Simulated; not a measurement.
Program: an electronic-structure code.

input.yaml

```yaml
crystal:
  periodic: [false, false, false]
  atoms:
    - { symbol: Al, position_ang: [-1.498702, 1.113085, -0.92239] }
    - { symbol: S, position_ang: [0.676303, 0.395884, -0.396808] }
    - { symbol: Al, position_ang: [1.103278, -1.53792, 0.867735] }
    - { symbol: H, position_ang: [-2.321731, -0.147488, -1.3883] }
    - { symbol: H, position_ang: [-1.60259, 2.670975, -0.710666] }
    - { symbol: H, position_ang: [1.245223, 1.424033, 0.299847] }
    - { symbol: H, position_ang: [2.23025, -1.2346, 1.92628] }
    - { symbol: H, position_ang: [0.16797, -2.683968, 0.324312] }
total_charge: 1
basis:
  gaussian: { orbitals: def2-SVP }
hamiltonian:
  xc: pbe
  dispersion: d4
neb:
  order_check: false
  images: 6
  f_tol: 0.05
  max_iterations: 8
  climbing: false
  final_atoms:
    - { symbol: Al, position_ang: [-1.70158928, 0.75070285, -1.08873671] }
    - { symbol: S, position_ang: [-0.31770644, -0.94430447, -1.18013251] }
    - { symbol: Al, position_ang: [0.31880781, 0.19372638, 0.56559655] }
    - { symbol: H, position_ang: [-2.93667719, 1.45167687, -1.75307829] }
    - { symbol: H, position_ang: [-0.97187177, 1.43785309, 0.32957454] }
    - { symbol: H, position_ang: [2.38615454, -1.57374149, 0.96145543] }
    - { symbol: H, position_ang: [1.15551431, 0.56014191, 1.83834681] }
  initial_path: idpp
```

Launched with:

```bash
$ dft run input.yaml --threads 1 --pin off --max-ram 2048MiB --backend cpu --events-out ev --progress --plain --runs-dir out
```

**Question.** What happens when this is run?

**Answer.** The program refused the input.

```
Error: invalid value for `neb.final_atoms`: lists 7 atoms but crystal.atoms has 8 — the final endpoint must contain the same atoms in the same order
```

Timing: the PBE-D4/def2-SVP path search behind this (8 atoms in its input) lasted 0.03 s of wall time on one thread of Arm Neoverse V1. The host was shared, so the time is rough. The program was a development build.
